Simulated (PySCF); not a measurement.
Trends in electronic spectra. Method: TDDFT wB97X-D/def2-SVPD, vertical, gas phase, core orbitals frozen in the response in PySCF 2.14.0, density-fitted response routines. Geometries: GFN2-xTB; one conformer of each isolated species. Triplets are in the Tamm–Dancoff approximation. 'Strongest' means the level of largest summed f among the lowest 8 singlets; it needn't be the same kind of state in each. Ions are computed without counter-ions or solvent.

Problem. Rank by computed lowest singlet excitation energy, lowest first.
A. `CC(C)[Si@H](S)F`
B. `N[SiH2][SiH2]C[SiH3]`
C. `O1COCOC1C`
D. `c1(cc1)=S`
E. `FC[SiH2]CCS`
F. `C=C[PH+](C=C)CP`

Solution. D (3.46 eV), E (5.55 eV), B (5.91 eV), F (6.05 eV), A (6.26 eV), C (8.27 eV).

```csv
SMILES,S1 (eV),T1 (eV),f (S1),HOMO (eV),strongest (eV),S1 mainly
S=c1cc1,3.46,3.17,0.000,-7.87,5.88,H→L+1 (99%)
FC[SiH2]CCS,5.55,5.18,0.003,-8.67,7.63,H→L (68%)
N[SiH2][SiH2]C[SiH3],5.91,5.60,0.005,-9.21,7.82,H→L (88%)
C=C[PH+](C=C)CP,6.05,4.39,0.034,-13.46,7.30,H→L (80%)
CC(C)[Si@@H](F)S,6.26,5.89,0.004,-9.38,6.89,H→L (75%)
CC1OCOCO1,8.27,8.11,0.089,-10.04,8.99,H→L (85%)
```

H and L stand for HOMO and LUMO.

- `S=c1cc1`: Löwdin shares by element: HOMO sulfur 72%, carbon 26%; LUMO carbon 87%, hydrogen 6% or more.
- `FC[SiH2]CCS`: Löwdin shares by element: HOMO sulfur 74%, carbon 14% or more, hydrogen 6% or more; LUMO sulfur 36%, silicon 15%, hydrogen 8% or more, carbon 7% or more (atoms not listed hold the other 34%).
- `N[SiH2][SiH2]C[SiH3]`: Löwdin shares by element: HOMO nitrogen 53%, silicon 22% or more, hydrogen 11% or more; LUMO silicon 49%, hydrogen 7% or more (atoms not listed hold the other 44%).
- `C=C[PH+](C=C)CP`: Löwdin shares by element: HOMO phosphorus 65% or more, hydrogen 15% or more, carbon 12% or more; LUMO carbon 58% or more, phosphorus 12% or more (atoms not listed hold the other 30%).
- `CC(C)[Si@@H](F)S`: Löwdin shares by element: HOMO sulfur 71%, silicon 10%, hydrogen 6% or more, carbon 4% or more; LUMO sulfur 29%, silicon 19%, hydrogen 13% or more, carbon 10% or more (atoms not listed hold the other 29%).
- `CC1OCOCO1`: Löwdin shares by element: HOMO oxygen 59%, carbon 7% or more (atoms not listed hold the other 34%); LUMO carbon 35% or more, hydrogen 11% or more (atoms not listed hold the other 54%).

Time and hardware: 6 timed runs behind this (TDDFT wB97X-D/def2-SVPD; inputs of 6 to 18 atoms) took 3.4 to 79 s of wall time each (median 46 s), on one thread of Arm Neoverse N1 or Arm Neoverse V1 (where recorded). Some hosts were shared with other jobs.
